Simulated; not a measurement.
# BClH2O: molecular dynamics, part 2 of 2

Aim: follow the molecule's vibrations and see whether its bonds hold. The start is relaxed first. Runs: 166 steps of 0.5 fs under a Langevin thermostat at 50 K; 40 steps of 4 fs under a Langevin thermostat at 500 K; 166 steps of 1 fs at constant energy, with velocities drawn for 200 K. SMILES of the start: OBCl.

RKS PBE0-D4/def2-SVP. Earlier steps stand in the parts before.

**8. The trajectory**

The trajectory, every 3 steps (energies from step 0):

```tsv
time (fs)	T (K)	potential energy change (meV/atom)
0.0	400	0.0
12.0	296	161.6
24.0	162779	2915.2
36.0	199927	3832.8
48.0	169490	4876.0
60.0	146146	5346.4
72.0	127287	5482.9
84.0	111464	5519.6
96.0	97806	5534.6
108.0	85809	5543.6
120.0	75242	5550.1
132.0	65182	5554.8
144.0	56220	5558.3
156.0	49435	5561.2
160.0	47727	5562.0
```

time (fs), T (K) and a bar:
```
      0.0        400 
      8.0        111 
     12.0        296 
     20.0      97481 ###############
     28.0     165444 #########################
     36.0     199927 ##############################
     40.0     189275 ############################
     48.0     169490 #########################
     56.0     153201 #######################
     64.0     140552 #####################
     68.0     134072 ####################
     76.0     121482 ##################
     84.0     111464 #################
     92.0     102361 ###############
     96.0      97806 ###############
    104.0      88584 #############
    112.0      82372 ############
    120.0      75242 ###########
    124.0      71801 ###########
    132.0      65182 ##########
    140.0      59055 #########
    148.0      53741 ########
    152.0      51498 ########
    160.0      47727 #######
```

Bonds that form or break, judged by distance (formed within 1.15 times the sum of covalent radii and held on average over 12 fs, broken when stretched by half; pairs already stretched at the start don't count as bonds):

```tsv
time (fs)	bond	event
20.0	O4–H5	breaks
24.0	B1–H2	breaks
36.0	B1–Cl3	breaks
48.0	B1–O4	breaks
```

Reading of run 2. The temperature runs away to 213986 K: the integration has become unstable, and nothing after that is physical.

**9. Run 3**

166 steps of 1 fs at constant energy, with velocities drawn for 200 K, from the relaxed start.

input.yaml

```yaml
crystal:
  periodic: [false, false, false]
  atoms:
    - { symbol: B, position_ang: [0.024009, -0.107976, -0.065716] }
    - { symbol: H, position_ang: [-0.016932, -0.10537, 1.140506] }
    - { symbol: Cl, position_ang: [1.554703, 0.199644, -0.868227] }
    - { symbol: O, position_ang: [-1.052578, -0.335848, -0.83138] }
    - { symbol: H, position_ang: [-1.850301, -0.49715, -0.316684] }
basis:
  gaussian: { orbitals: def2-SVP }
hamiltonian:
  xc: pbe0
  dispersion: d4
md:
  timestep: 1.0
  n_steps: 166
  ensemble: nve
  temperature: 200.0
  initial_velocities: maxwell_boltzmann
  seed: 317481
```

Command:

```sh
$ dft run input.yaml --threads 1 --pin off --max-ram 2048MiB --backend cpu --events-out ev --progress --plain --runs-dir out
```

Standard output (excerpt; [...] marks lines left out):

```text
Warning: RAYON_NUM_THREADS=1 ignored (pool sized by the plan → 1); use --threads N
[...]
Functional definition: PBE0
[...]
584 factors; integrals over basis functions are off by at most 4.6e-4 eV
[...]
mean field -15267.67899107 eV, -561.0768541174 hartree, gradient 7.3e-6 eV, S^2 0.000000; 0 other end points of the search recorded, 0 dependent functions left out
[...]
reference -15267.67900928 eV, -561.0768547865 hartree; 16, 16 occupied and 40, 40 virtual orbitals, 584 factors
md step     0: t =     0.00 fs  T =   200.0 K  F+E_penalty+E_count = -15267.73321287 eV  E_kin = 0.077556 eV  conserved = -15267.65565687 eV  (22 SCF iters)
[...]
md step    20: t =    20.00 fs  T =   147.4 K  F+E_penalty+E_count = -15267.71165631 eV  E_kin = 0.057152 eV  conserved = -15267.65450423 eV  (24 SCF iters, 3 dispersion substeps)
[...]
md step    40: t =    40.00 fs  T =    80.8 K  F+E_penalty+E_count = -15267.68269745 eV  E_kin = 0.031345 eV  conserved = -15267.65135260 eV  (26 SCF iters, 3 dispersion substeps)
[...]
md step    60: t =    60.00 fs  T =    90.9 K  F+E_penalty+E_count = -15267.68669949 eV  E_kin = 0.035247 eV  conserved = -15267.65145212 eV  (26 SCF iters, 3 dispersion substeps)
[...]
md step    79: t =    79.00 fs  T =   125.9 K  F+E_penalty+E_count = -15267.70407432 eV  E_kin = 0.048816 eV  conserved = -15267.65525846 eV  (24 SCF iters, 3 dispersion substeps)
md step    80: t =    80.00 fs  T =   105.8 K  F+E_penalty+E_count = -15267.69471343 eV  E_kin = 0.041012 eV  conserved = -15267.65370137 eV  (25 SCF iters, 3 dispersion substeps)
```

**10. The output, continued: dynamics from the start**

Output, continued (excerpt; [...] marks lines left out):

```text
md step    81: t =    81.00 fs  T =    61.3 K  F+E_penalty+E_count = -15267.67526017 eV  E_kin = 0.023781 eV  conserved = -15267.65147940 eV  (26 SCF iters, 3 dispersion substeps)
[...]
md step   102: t =   102.00 fs  T =    25.0 K  F+E_penalty+E_count = -15267.66036644 eV  E_kin = 0.009699 eV  conserved = -15267.65066732 eV  (27 SCF iters, 3 dispersion substeps)
[...]
md step   123: t =   123.00 fs  T =    23.4 K  F+E_penalty+E_count = -15267.66010131 eV  E_kin = 0.009092 eV  conserved = -15267.65100885 eV  (26 SCF iters, 3 dispersion substeps)
[...]
md step   144: t =   144.00 fs  T =    69.5 K  F+E_penalty+E_count = -15267.67767929 eV  E_kin = 0.026931 eV  conserved = -15267.65074789 eV  (26 SCF iters, 3 dispersion substeps)
[...]
md step   165: t =   165.00 fs  T =    82.5 K  F+E_penalty+E_count = -15267.68313102 eV  E_kin = 0.031985 eV  conserved = -15267.65114584 eV  (25 SCF iters, 3 dispersion substeps)
[...]
md step   166: t =   166.00 fs  T =   129.2 K  F+E_penalty+E_count = -15267.70293746 eV  E_kin = 0.050092 eV  conserved = -15267.65284534 eV  (24 SCF iters, 3 dispersion substeps)
Total energy: -15267.70295564 eV, -561.0777347991 hartree
Atom 0 at     0.016336    -0.110087    -0.055679 Å, force     0.077263     0.163402    -0.499071 eV/Å
Atom 1 at    -0.043557    -0.078081     1.134078 Å, force     0.087741    -0.053355     0.380875 eV/Å
Atom 2 at     1.559488     0.200260    -0.871060 Å, force    -0.302399    -0.071195     0.201645 eV/Å
Atom 3 at    -1.054186    -0.333944    -0.830063 Å, force    -1.016876    -0.412784     0.438855 eV/Å
Atom 4 at    -1.884173    -0.553683    -0.339162 Å, force     1.154271     0.373932    -0.522304 eV/Å
Dipole moment:    -0.472575    -0.117223     0.270228 e Å
```

Run time: 98 s. Hardware: 1 thread of Intel Xeon 6975P-C (Granite Rapids), shared host; peak memory 0.12 GiB.

**11. What the atoms did**

One step in 12; energies are changes from step 0:

```tsv
time (fs)	T (K)	potential energy change (meV/atom)	total energy change (meV/atom)
0.0	200	0.0	0.00
12.0	115	6.6	0.07
24.0	108	7.7	0.51
36.0	120	6.9	0.73
48.0	44	13.0	0.90
60.0	91	9.3	0.84
72.0	113	7.4	0.59
84.0	113	6.9	0.12
96.0	149	4.0	0.08
108.0	141	4.9	0.29
120.0	73	10.3	0.43
132.0	115	7.3	0.78
144.0	69	11.1	0.98
156.0	57	11.9	0.77
166.0	129	6.1	0.56
```

time (fs), T (K) and a bar:
```
      0.0        200 ##############################
      7.0         47 ####
     14.0         73 ########
     22.0        108 ##############
     29.0         93 ############
     36.0        120 ################
     43.0         76 #########
     51.0        100 #############
     58.0        156 #######################
     65.0         27 #
     72.0        113 ###############
     79.0        126 #################
     87.0        118 ################
     94.0        101 #############
    101.0         79 #########
    108.0        141 ####################
    115.0         76 #########
    123.0         23 
    130.0        173 #########################
    137.0         88 ###########
    144.0         69 ########
    152.0        103 ##############
    159.0         79 #########
    166.0        129 ##################
```

Maxima of the velocity power spectrum (cm⁻¹, relative height; resolution about 400 cm⁻¹): 900 (98), 1410 (26), 2660 (12), 3970 (100).

**12. Frames from the trajectory**

Extended XYZ, with forces in eV/Å:

```xyz
5
time_fs=21.0 T=157 dE=0.0172
B     0.019   -0.104   -0.069    0.499   -0.138    0.796
H     0.005   -0.138    1.155   -0.079    0.111   -0.381
Cl    1.552    0.200   -0.868    0.073    0.038   -0.051
O    -1.043   -0.340   -0.829   -0.905    0.026   -0.233
H    -1.875   -0.440   -0.340    0.411   -0.038   -0.130
5
time_fs=42.0 T=128 dE=0.0285
B     0.013   -0.122   -0.065    0.849    0.633   -0.093
H    -0.039   -0.042    1.128    0.027   -0.196    0.278
Cl    1.557    0.200   -0.869   -0.205   -0.111    0.137
O    -1.051   -0.328   -0.830   -0.300   -0.361   -0.359
H    -1.811   -0.560   -0.295   -0.370    0.035    0.037
5
time_fs=62.0 T=124 dE=0.0301
B     0.014   -0.092   -0.075    0.668   -0.462    0.267
H     0.041   -0.180    1.130   -0.231    0.216   -0.007
Cl    1.557    0.199   -0.867   -0.047    0.106   -0.103
O    -1.055   -0.344   -0.828    0.179    0.322   -0.476
H    -1.846   -0.448   -0.311   -0.569   -0.182    0.319
5
time_fs=83.0 T=111 dE=0.0357
B     0.025   -0.132   -0.062   -0.097    0.761    0.283
H    -0.050   -0.003    1.151    0.127   -0.317   -0.297
Cl    1.556    0.202   -0.870   -0.092   -0.185    0.091
O    -1.054   -0.330   -0.831   -0.600   -0.459    0.253
H    -1.871   -0.507   -0.325    0.661    0.200   -0.331
5
time_fs=104.0 T=107 dE=0.0365
B     0.030   -0.080   -0.062   -0.489   -0.827   -0.537
H    -0.020   -0.208    1.121    0.064    0.281    0.436
Cl    1.550    0.197   -0.868    0.227    0.225   -0.062
O    -1.048   -0.341   -0.834    0.493    0.410    0.005
H    -1.829   -0.512   -0.308   -0.295   -0.089    0.158
5
time_fs=124.0 T=58 dE=0.0587
B     0.032   -0.129   -0.053   -0.765    0.558   -0.294
H    -0.023   -0.005    1.157    0.034   -0.293   -0.240
Cl    1.558    0.202   -0.870   -0.109   -0.186    0.081
O    -1.061   -0.334   -0.836   -0.501   -0.360    1.044
H    -1.905   -0.495   -0.338    1.341    0.282   -0.591
5
time_fs=145.0 T=110 dE=0.0372
B     0.032   -0.089   -0.076   -0.569   -0.594    0.218
H    -0.011   -0.164    1.142    0.031    0.212   -0.285
Cl    1.555    0.199   -0.866    0.240    0.145   -0.165
O    -1.061   -0.344   -0.832    1.480    0.499   -0.471
H    -1.814   -0.476   -0.286   -1.182   -0.262    0.703
5
time_fs=166.0 T=129 dE=0.0303
B     0.016   -0.110   -0.056    0.077    0.163   -0.499
H    -0.044   -0.078    1.134    0.088   -0.053    0.381
Cl    1.560    0.200   -0.871   -0.302   -0.071    0.202
O    -1.054   -0.334   -0.830   -1.017   -0.413    0.439
H    -1.884   -0.554   -0.339    1.154    0.374   -0.522
```

On run 3: The temperature starts at 200 K and averages 99 K in the second half, where it ranges from 21 to 176 K. About half is expected from a start at a minimum: kinetic energy passes into potential energy until both shares match. The total energy strays from its start by at most 1.06 meV/atom, 14 % of the mean kinetic energy, which is poor: the step of 1 fs is too long for the fastest motion. The bonding pattern survives the run.

**13. Summary of results**

This closing draws on all 2 parts.

| quantity | value |
| --- | --- |
| relaxation of the start | 5 moves, 0.654 eV lower |
| run 1: length | 166 steps of 0.5 fs |
| run 1: temperature, first and last step | 40 and 37 K |
| run 1: temperature, second half | mean 52 K, from 18 to 114 K |
| run 1: potential energy, second half | +5 meV/atom from this run's first step |
| run 1: bonds formed or broken | 0 |
| run 2: length | 40 steps of 4 fs |
| run 2: temperature, first and last step | 400 and 47727 K |
| run 2: temperature, second half | mean 77341 K, from 47727 to 117569 K |
| run 2: potential energy, second half | +5546 meV/atom from this run's first step |
| run 2: bonds formed or broken | 4 |
| run 3: length | 166 steps of 1 fs |
| run 3: temperature, first and last step | 200 and 129 K |
| run 3: temperature, second half | mean 99 K, from 21 to 176 K |
| run 3: potential energy, second half | +8 meV/atom from this run's first step |
| run 3: largest change of the total energy | 1.06 meV/atom |
| run 3: bonds formed or broken | 0 |

**Reading.** Mean temperatures of the second halves: 52 K, none that means anything (unstable run), 99 K. Bonds changed in run 2 (an artefact of the unstable or too long step). A run of 166 fs with 5 atoms shows the motion but fixes no equilibrium value. The nuclei move classically, without zero-point motion, which matters most for hydrogen.
